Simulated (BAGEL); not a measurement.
# A workflow on singlet [AlCl2]+

We compute the energy (singlet [AlCl2]+, HF/def2-SVP), then a single-point energy (doublet AlCl2, NEVPT2(3,3)/def2-SVP) of AlCl2. 

The calculation is run with BAGEL 1.2.2.

7 further runs of the same task are left out: 5 that didn't finish, 2 set aside as unsound or not needed.

## (1) The system as given

[AlCl2]+ has 3 atoms, charge +1, and is taken as a singlet. As SMILES of the parent species, `[Cl][Al][Cl]`. All atoms were displaced at random from a relaxed shape. That shape belongs to the parent species and isn't relaxed for this state.

Bond lengths: Cl1–Al2 2.166 Å, Al2–Cl3 2.135 Å. Angles: Cl1–Al2–Cl3 129.9°.

## (2) A single-point energy at HF/def2-SVP (density fitting with svp-jkfit) (run 1)

input.json reads:

```json
{ "bagel" : [

{
  "title" : "molecule",
  "basis" : "svp",
  "df_basis" : "svp-jkfit",
  "geometry" : [
    { "atom" : "Cl", "xyz" : [     2.55128901,     1.81327159,     1.57493366 ] },
    { "atom" : "Al", "xyz" : [    -0.81222508,     0.70146445,    -0.47519620 ] },
    { "atom" : "Cl", "xyz" : [    -2.10690101,    -2.97360878,    -1.52286981 ] }
  ]
},

{
  "title" : "hf",
  "charge" : 1
},

{
  "title" : "print",
  "file" : "orbitals.molden",
  "orbitals" : true
}

]}
```

The run is started by

```
$ BAGEL_NUM_THREADS=1 BAGEL input.json > input.out
```

Standard output:

```text
* using 1 threads per process

  ===============================================================
  ===============================================================

  *** Geometry ***

  { "atom" : "Cl", "xyz" : [      2.551289,      1.813272,      1.574934 ] },
  { "atom" : "Al", "xyz" : [     -0.812225,      0.701464,     -0.475196 ] },
  { "atom" : "Cl", "xyz" : [     -2.106901,     -2.973609,     -1.522870 ] },

  Number of auxiliary basis functions:      384

  Since a DF basis is specified, we compute 2- and 3-index integrals:
    o Being stored without compression. Storage requirement is 0.009 GB

  Number of basis functions:       54
  Number of electrons      :       47

    * METHOD: MOLECULE                             0.17

  *** RHF ***

  === Nuclear Repulsion ===
   148.0198432224

      * DIIS with orbital gradients will be used.

  === RHF iteration (svp) ===
      0      -1160.28132423          0.01301318           0.04
      1      -1160.33959177          0.00626318           0.04
      2      -1160.35308341          0.00083344           0.04
      3      -1160.35354588          0.00018169           0.04
      4      -1160.35357071          0.00006831           0.04
      5      -1160.35357643          0.00002577           0.04
      6      -1160.35357746          0.00000596           0.04
      7      -1160.35357750          0.00000096           0.04
      8      -1160.35357750          0.00000034           0.04
      9      -1160.35357750          0.00000012           0.04
     10      -1160.35357750          0.00000004           0.04
     11      -1160.35357750          0.00000002           0.04
     12      -1160.35357750          0.00000001           0.04
    * SCF iteration converged.

    * Permanent dipole moment:
           (    1.265403,    -1.544657,     0.614996) a.u.

    * METHOD: HF                                   0.63

    * METHOD: PRINT                                0.02

  ===============================================================
```

Wall time 0.99 s (1 thread of Arm Neoverse N1, shared host).

## (3) Doublet neutral AlCl2: the energy at NEVPT2(3,3)/def2-SVP (density fitting with svp-jkfit) (run 2)

input.json: that of step 2 with these lines changed.

```diff
@@ -13,5 +13,15 @@
 
+{ "title" : "hf", "charge" : 1 },
+
 {
-  "title" : "hf",
-  "charge" : 1
+  "title" : "casscf",
+  "nstate" : 1,
+  "nact" : 3,
+  "nclosed" : 22,
+  "nspin" : 1,
+  "active" : [16, 24, 27],
+  "thresh" : 1.0e-7,
+  "maxiter" : 200,
+  "fci_algorithm" : "knowles",
+  "natocc" : true
 },
@@ -19,5 +29,13 @@
 {
-  "title" : "print",
-  "file" : "orbitals.molden",
-  "orbitals" : true
+  "title" : "nevpt2",
+  "nstate" : 1,
+  "nact" : 3,
+  "nclosed" : 22,
+  "nspin" : 1,
+  "active" : [16, 24, 27],
+  "thresh" : 1.0e-7,
+  "maxiter" : 200,
+  "fci_algorithm" : "knowles",
+  "natocc" : true,
+  "ncore" : 14
 }
```

The run is started by

```
$ BAGEL_NUM_THREADS=1 BAGEL input.json > input.out
```

Standard output:

```text
* using 1 threads per process

  ===============================================================
  ===============================================================

  *** Geometry ***

  { "atom" : "Cl", "xyz" : [      2.551289,      1.813272,      1.574934 ] },
  { "atom" : "Al", "xyz" : [     -0.812225,      0.701464,     -0.475196 ] },
  { "atom" : "Cl", "xyz" : [     -2.106901,     -2.973609,     -1.522870 ] },

  Number of auxiliary basis functions:      384

  Since a DF basis is specified, we compute 2- and 3-index integrals:
    o Being stored without compression. Storage requirement is 0.009 GB

  Number of basis functions:       54
  Number of electrons      :       47

    * METHOD: MOLECULE                             0.16

  *** RHF ***

  === Nuclear Repulsion ===
   148.0198432224

      * DIIS with orbital gradients will be used.

  === RHF iteration (svp) ===
      0      -1160.28132423          0.01301318           0.04
      1      -1160.33959177          0.00626318           0.04
      2      -1160.35308341          0.00083344           0.04
      3      -1160.35354588          0.00018169           0.04
      4      -1160.35357071          0.00006831           0.04
      5      -1160.35357643          0.00002577           0.04
      6      -1160.35357746          0.00000596           0.04
      7      -1160.35357750          0.00000096           0.04
      8      -1160.35357750          0.00000034           0.04
      9      -1160.35357750          0.00000012           0.04
     10      -1160.35357750          0.00000004           0.04
     11      -1160.35357750          0.00000002           0.04
     12      -1160.35357750          0.00000001           0.04
    * SCF iteration converged.

    * Permanent dipole moment:
           (    1.265403,    -1.544657,     0.614996) a.u.

    * METHOD: HF                                   0.63

  ---------------------------
      CASSCF calculation
  ---------------------------

    ==== Active orbitals : =====
         Orbital 16
         Orbital 24
         Orbital 27
    ============================

    * nstate   :      1
    * nclosed  :     22
    * nact     :      3
    * nvirt    :     29
  === CASSCF iteration (svp) ===

    * Using the second-order algorithm

      0  0     -1160.64218310     1.40e-02      0.02

      1  0     -1160.66487850     6.29e-04      0.21

      2  0     -1160.66597885     2.60e-04      0.17

      3  0     -1160.67216076     4.97e-04      0.20

      4  0     -1160.67278368     2.78e-04      0.24

      5  0     -1160.67305616     7.54e-05      0.24

      6  0     -1160.67306519     3.65e-05      0.25

      7  0     -1160.67306607     1.74e-05      0.27

      8  0     -1160.67306618     7.62e-06      0.26

      9  0     -1160.67306619     3.23e-06      0.24

     10  0     -1160.67306619     1.36e-06      0.23

     11  0     -1160.67306620     5.73e-07      0.22

     12  0     -1160.67306620     2.44e-07      0.21

     13  0     -1160.67306620     1.05e-07      0.19

     14  0     -1160.67306620     4.51e-08      0.18

    * Second-order optimization converged. *

     guess   0:   closed 1..                  open .1.

  === FCI iteration ===

      0  0     -1160.66477255     3.97e-02      0.00
      1  0     -1160.67303648     1.48e-03      0.00
      2  0     -1160.67306551     2.98e-04      0.00
      3  0     -1160.67306618     3.47e-05      0.00
      4  0     -1160.67306619     4.62e-06      0.00
      5  0     -1160.67306620     4.15e-07      0.00
      6  0 *   -1160.67306620     2.66e-08      0.00

     * ci vector, state   0, <S^2> = 0.7500
       2a.     0.9975191513
       .a2     0.0607507532

    * METHOD: CASSCF                               3.22

    * freezing 14 orbitals

  === DF-NEVPT2 calculation ===

    * 3-index integral transformation done
    * assembly done

      NEVPT2 correlation energy:   -0.2893616499      0.05

          (+0)     -0.2146667033
          (+0)'    -0.0188277939
          (+1)     -0.0091346365
          (+1)'    -0.0003866532
          (+2)     -0.0002911210
          (-1)     -0.0383564269
          (-1)'    -0.0006826085
          (-2)     -0.0070157066

      NEVPT2 total energy:       -1160.9624278450

    * METHOD: NEVPT2                               0.12

  ===============================================================
```

Wall time 4.5 s (1 thread of Arm Neoverse N1, shared host).

## (4) What came out

| quantity | value |
| --- | --- |
| run 1, HF/def2-SVP: total energy | -1160.35358 Eh |
| run 1, HF/def2-SVP: HOMO energy | -18.37 eV |
| run 1, HF/def2-SVP: LUMO energy | -7.85 eV |
| run 1, HF/def2-SVP: HOMO–LUMO gap | 10.52 eV |
| doublet neutral AlCl2: total energy | -1160.96243 Eh |
